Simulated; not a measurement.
Input file for the program: R-PBE0/def2-TZVPPD on PH3 (SMILES P) with ghost functions, monomers drawn apart or pushed together. Files ending in .json are basis or fitting sets from the Basis Set Exchange.

Input:
```yaml
crystal:
  periodic: [false, false, false]
  atoms:
    - {symbol: P, position_ang: [-0.40202042, -0.14686745, 5.91695936]}
    - {symbol: H, position_ang: [0.77062407, 0.22247166, 5.20983518]}
    - {symbol: H, position_ang: [-0.63942319, -1.28054450, 5.09826402]}
    - {symbol: H, position_ang: [-1.23724775, 0.69428819, 5.13832146]}
basis:
  gaussian:
    orbitals: def2-TZVPPD.json
    ghost_atoms:
      - {symbol: Si, position_ang: [-0.13344965, 0.05215528, 0.16521351]}
      - {symbol: H, position_ang: [-1.49452903, -0.35409565, 0.58001905]}
      - {symbol: H, position_ang: [-0.06494790, 0.10308216, -1.31344277]}
      - {symbol: H, position_ang: [0.85174509, -0.93032241, 0.66899718]}
      - {symbol: H, position_ang: [0.17409128, 1.39002023, 0.71758852]}
hamiltonian:
  xc: {name: PBE0}
scf: {lower_state_search: off}
```

The head of its log:

```
WARN dft: RAYON_NUM_THREADS=1 ignored (pool sized by the plan → 1); use --threads N
Functional definition: PBE0
these checks for a lower state are left out or cut short: stability, starts, cluster_reference, orbital_swaps, neighbouring_geometries, increment
integrals: 0.10 GiB planned
1027 factors; their error is unknown
mean field: 0.85 GiB planned
mean field evaluation 1: about -9333.5570 eV, gradient 1.1e1 eV
mean field evaluation 2: about -9333.7970 eV, gradient 8.3e0 eV
```

Task: Give the final energy of this run.

Result: -343.0172 hartree.
